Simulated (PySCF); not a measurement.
**UCCSD(T)/ma-def2-TZVP run of AlHF (SMILES [F][AlH])**

Aim: the vertical doublet–quartet gap of AlHF at UCCSD(T)/ma-def2-TZVP, from 2 runs. 

Program for the calculation: PySCF 2.14.0.

### Step 1. Starting point

AlHF: 3 atoms, total charge 0, spin state doublet. As SMILES, `[F][AlH]`. Geometry: relaxed at PBE0-D4/def2-TZVP.

Bond lengths: F1–Al2 1.656 Å, Al2–H3 1.607 Å. Angles: F1–Al2–H3 115.5°.

### Step 2. A single-point energy at UCCSD(T)/ma-def2-TZVP

job.py reads:

```python
from pyscf import gto, cc

system = gto.M(
    atom='''
F      0.907100     0.893200     0.585600
Al    -0.432500     0.318000    -0.199500
H     -0.485400    -1.276100    -0.399300
''',
    charge=0,
    verbose=3,
    basis='ma-def2-tzvp',
    max_memory=1860,
    spin=1,
)

mf = system.UHF()
mf.conv_tol = 1e-10
mf.kernel()
if not mf.converged:
    mf = mf.newton().run(mf.mo_coeff, mf.mo_occ)

mycc = cc.CCSD(mf, frozen=6)
mycc.kernel()
e_t = mycc.ccsd_t()
energy = mycc.e_tot + e_t
print('E(%s) = %.9f' % ('CCSD(T)', energy))
```

On the command line:

```bash
$ OMP_NUM_THREADS=1 python job.py
```

The log of the run:

```text
converged SCF energy = -342.02809717124  <S^2> = 0.75734973  2S+1 = 2.0073363
E(UCCSD) = -342.3470790475506  E_corr = -0.3189818763107578
UCCSD(T) correction = -0.00873620552932524
E(CCSD(T)) = -342.355815253
```

Run time: 47 s. Hardware: 1 thread of Arm Neoverse V1, shared host; peak memory 1.6 GiB.

### Step 3. The quartet at the same level

run.py reads:

```python
from pyscf import gto, cc

system = gto.M(
    atom='F 0.907100 0.893200 0.585600; Al -0.432500 0.318000 -0.199500; H -0.485400 -1.276100 -0.399300',
    max_memory=1860,
    charge=0,
    spin=3,
    basis='ma-def2-tzvp',
    verbose=3,
)

myscf = system.UHF()
myscf.conv_tol = 1e-10
myscf.kernel()
if not myscf.converged:
    myscf = myscf.newton().run(myscf.mo_coeff, myscf.mo_occ)

mycc = cc.CCSD(myscf, frozen=6)
mycc.kernel()
e_t = mycc.ccsd_t()
etot = mycc.e_tot + e_t
print('E(%s) = %.9f' % ('CCSD(T)', etot))
```

On the command line:

```bash
$ OMP_NUM_THREADS=1 python run.py
```

The log of the run:

```text
WARN: HOMO 0.00650809191762048 >= LUMO -0.463530784832052

WARN: HOMO -0.243424102945376 >= LUMO -0.263585574210218

converged SCF energy = -341.841439045987  <S^2> = 3.7508083  2S+1 = 4.0004041
E(UCCSD) = -342.1318621704137  E_corr = -0.2904231244266409
UCCSD(T) correction = -0.00868859076834785
E(CCSD(T)) = -342.140550761
```

Wall time 49 s (1 thread of Arm Neoverse V1, shared host); peak memory 1.6 GiB.

### Step 4. What came out

At UCCSD(T)/ma-def2-TZVP, 6 core orbitals frozen:

| quantity | value |
| --- | --- |
| doublet: total energy | -342.35582 Eh |
| doublet: dipole moment (Hartree–Fock density) | 1.75 D |
| doublet: HOMO energy (Hartree–Fock orbitals) (highest over α and β) | -8.88 eV |
| doublet: LUMO energy (Hartree–Fock orbitals) (lowest over α and β) | 0.30 eV |
| doublet: correlation energy (6 core orbitals frozen) | -327.7 mEh |
| doublet: (T) correction | -8.74 mEh |
| doublet: ⟨S²⟩ of the reference determinant | 0.757 |
| doublet: T1 diagnostic | 0.016 |
| quartet: total energy | -342.14055 Eh |
| quartet: dipole moment (Hartree–Fock density) | 3.00 D |
| quartet: HOMO energy (Hartree–Fock orbitals) (highest over α and β) | -6.78 eV |
| quartet: LUMO energy (Hartree–Fock orbitals) (lowest over α and β) | -3.09 eV |
| quartet: correlation energy (6 core orbitals frozen) | -299.1 mEh |
| quartet: (T) correction | -8.69 mEh |
| quartet: ⟨S²⟩ of the reference determinant | 3.751 |
| quartet: T1 diagnostic | 0.020 |
| vertical energy of the quartet above the doublet | 5.858 eV |

In words: At this shape the quartet lies 5.86 eV (135 kcal/mol) above the doublet. Mulliken charges (doublet) of the mean-field density run from -0.33 on F1 to +0.43 on Al2; they depend strongly on the basis. The triples (doublet) make up 2.7 % of the correlation energy. The triples (quartet) make up 2.9 % of the correlation energy.
